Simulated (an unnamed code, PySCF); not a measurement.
Molecule: BeH, charge 1, multiplicity 1. 
Coordinates optimised at B3LYP-D3(BJ)/def2-TZVP (unnamed code):
SMILES: [BeH+]
```xyz
2

Be     0.0000     0.0000    -0.2644
H      0.0000     0.0000     1.0577
```
Charge +1, spin multiplicity 1.

Wanted: vertical triplet-singlet gap (E(triplet) - E(singlet); each state is the SCF solution reached for its spin), in eV. Frozen core in correlated methods unless marked; unrestricted references for open shells; no spin-orbit coupling. No relativistic terms. CBS marks a two-point X^-3 extrapolation of the correlation energy; Hartree-Fock from the larger set.

```json
[
 {"level": "HF/def2-SVPD", "program": "unnamed code", "vertical triplet-singlet gap (eV)": "3.36", "minus last row": "-0.99"},
 {"level": "HF/def2-QZVPPD", "program": "unnamed code", "vertical triplet-singlet gap (eV)": "3.30", "minus last row": "-1.05"},
 {"level": "r2SCAN/def2-TZVPD", "program": "unnamed code", "vertical triplet-singlet gap (eV)": "4.08", "minus last row": "-0.27"},
 {"level": "B3LYP/def2-TZVPD", "program": "unnamed code", "vertical triplet-singlet gap (eV)": "4.33", "minus last row": "-0.02"},
 {"level": "PBE0/def2-TZVPD", "program": "unnamed code", "vertical triplet-singlet gap (eV)": "4.12", "minus last row": "-0.23"},
 {"level": "M06-2X/def2-TZVPD", "program": "PySCF", "vertical triplet-singlet gap (eV)": "4.51", "minus last row": "0.16"},
 {"level": "B2PLYP/def2-TZVPD", "program": "unnamed code", "vertical triplet-singlet gap (eV)": "4.26", "minus last row": "-0.09"},
 {"level": "MP2/def2-SVPD", "program": "unnamed code", "vertical triplet-singlet gap (eV)": "3.98", "minus last row": "-0.37"},
 {"level": "MP2/def2-TZVPPD", "program": "unnamed code", "vertical triplet-singlet gap (eV)": "4.06", "minus last row": "-0.29"},
 {"level": "MP2/CBS(def2-TZVPPD,def2-QZVPPD)", "program": "unnamed code", "vertical triplet-singlet gap (eV)": "4.15", "minus last row": "-0.20"},
 {"level": "RI-MP2/def2-TZVPPD", "program": "unnamed code", "vertical triplet-singlet gap (eV)": "4.05", "minus last row": "-0.30"},
 {"level": "SCS-MP2/def2-TZVPPD", "program": "unnamed code", "vertical triplet-singlet gap (eV)": "4.23", "minus last row": "-0.12"},
 {"level": "CCSD/def2-TZVPPD", "program": "unnamed code", "vertical triplet-singlet gap (eV)": "4.28", "minus last row": "-0.07"},
 {"level": "CCSD(T)/def2-TZVPPD", "program": "unnamed code", "vertical triplet-singlet gap (eV)": "4.28", "minus last row": "-0.07"},
 {"level": "CCSD(T)/CBS(def2-TZVPPD,def2-QZVPPD)", "program": "unnamed code", "vertical triplet-singlet gap (eV)": "4.35", "minus last row": "0.00"}
]
```
